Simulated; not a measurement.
Geometry (Å), basis def2-TZVPPD:
```xyz
2

C      0.00000     0.00000    -1.11416
S      0.00000     0.00000     0.41781
```

Output of a run of the program:

```
Functional definition: HF
integrals: 0.02 GiB planned
203 factors; integrals over basis functions are off by at most 1.3e0 eV
231 factors; integrals over basis functions are off by at most 7.3e-1 eV
mean field: 0.11 GiB planned
mean field evaluation 1: about -11842.5613 eV, gradient 9.0e0 eV
mean field evaluation 2: about -11843.4489 eV, gradient 4.6e0 eV
mean field evaluation 4: about -11843.8899 eV, gradient 1.6e0 eV
mean field evaluation 8: about -11844.1462 eV, gradient 7.8e-1 eV
mean field evaluation 16: about -11841.1652 eV, gradient 1.4e1 eV
mean field evaluation 32: about -11831.0807 eV, gradient 1.7e1 eV
mean field evaluation 64: about -11843.9197 eV, gradient 3.1e0 eV
mean field -11844.23074576 eV, -435.2674515987 hartree, gradient 1.9e-6 eV, S^2 2.377626; 8 other end points of the search recorded, 0 dependent functions left out
6 core orbitals not correlated
reference -11844.23074576 eV, -435.2674515987 hartree; 6, 4 occupied and 76, 78 virtual orbitals, 231 factors
second order -6.51425231 eV of doubles, -0.00000000 eV of singles
Total energy: -11850.74499807 eV, -435.5068459554 hartree
```

Task: Write an input that produces this run.

Result: This is not unique; one that fits is 
```yaml
crystal:
  periodic: [false, false, false]
  atoms:
    - {symbol: C, position_ang: [-0.00000000, -0.00000000, -1.11416072]}
    - {symbol: S, position_ang: [0.00000000, 0.00000000, 0.41781027]}
basis:
  gaussian:
    orbitals: def2-TZVPPD.json
    fitting: {mean_field: def2-universal-jkfit, correlation: def2-TZVPPD-RIFIT.json}
magnetization: {spin_polarized: true, initial_magnetization: 2}
correlation: {method: mp2, electrons: outside_noble_gas}
``` A basis named .json is the Basis Set Exchange file of that set.

The determinant is spin-contaminated: <S^2> is 2.38 against 2.00 for a pure state.

Keys are those of the program.
